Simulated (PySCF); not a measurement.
Screening by computed properties: pick the candidate that meets the target.

Each SMILES stands for a single optimised conformer of the isolated species, non-relativistic unless stated; the electronic structure was computed with PySCF and density fitting.

Dipoles, sizes and rotational constants follow the conformer. The torsions of the flexible species, by atom-mapped SMILES:
- `[CH2:1]=[CH:2][CH2:3]/[C:4](=[CH:5]/[Cl:6])[CH2:7][CH:8]([F:9])[F:10]`: C1–C2–C3–C4 -114°, C2–C3–C4–C5 -112°, C3–C4–C7–C8 94°, C4–C7–C8–F9 -67°
- `[CH3:1][c:2]1[cH:3][p:4][cH:5][p:6][c:7]1[CH:8]([CH3:9])[CH3:10]`: P6–C7–C8–C9 -80°
- `[H]/[N:1]=[CH:2]\[c:3]1[cH:4][cH:5][cH:6][c:7]([OH:8])[cH:9]1`: N1–C2–C3–C4 3°, H–O8–C7–C6 180°
- `[CH2:1]=[N:2]/[C:3]([CH:4]=[O:5])=[CH:6]/[C:7]#[C:8][CH3:9]`: C1–N2–C3–C4 -47°, N2–C3–C4–O5 9°
- `[CH2:1]=[CH:2][PH:3][C:4]([CH3:5])([CH3:6])[CH3:7]`: C1–C2–P3–C4 116°, C2–P3–C4–C5 75°

Question: Wanted: dipole moment between 1 D and 2.3 D (PBE0/pcSseg-1) and HOMO–LUMO gap below 6 eV (PBE0/pcSseg-1), at GFN2-xTB geometries. Which candidate meets both?
A. `[H]/N=C\C1=CC=CC(O)=C1`
B. `CC1=CP=CP=C1C(C)C`
C. `C=CC/C(=C/Cl)CC(F)F`
D. `ClC(Cl)(Cl)Cl`
E. `C=CPC(C)(C)C`
F. `N(/C(=C/C#CC)C=O)=C`

Answer: A. Computed values:
```csv
species,dipole moment,HOMO–LUMO gap
ClC(Cl)(Cl)Cl,0.00 D,7.59 eV
C=CPC(C)(C)C,1.31 D,6.37 eV
[H]/N=C\C1=CC=CC(O)=C1,1.96 D,5.41 eV
C=CC/C(=C/Cl)CC(F)F,2.19 D,6.79 eV
CC1=CP=CP=C1C(C)C,2.48 D,5.07 eV
N(/C(=C/C#CC)C=O)=C,2.83 D,4.10 eV
```

Timing: 6 timed runs behind this (PBE0/pcSseg-1 NMR shielding; inputs of 5 to 22 atoms) took 5.3 s to 2.4 min of wall time each (median 67 s), on one thread of various Arm Neoverse and Intel Xeon processors (where recorded). Some hosts were shared, so the times are rough.
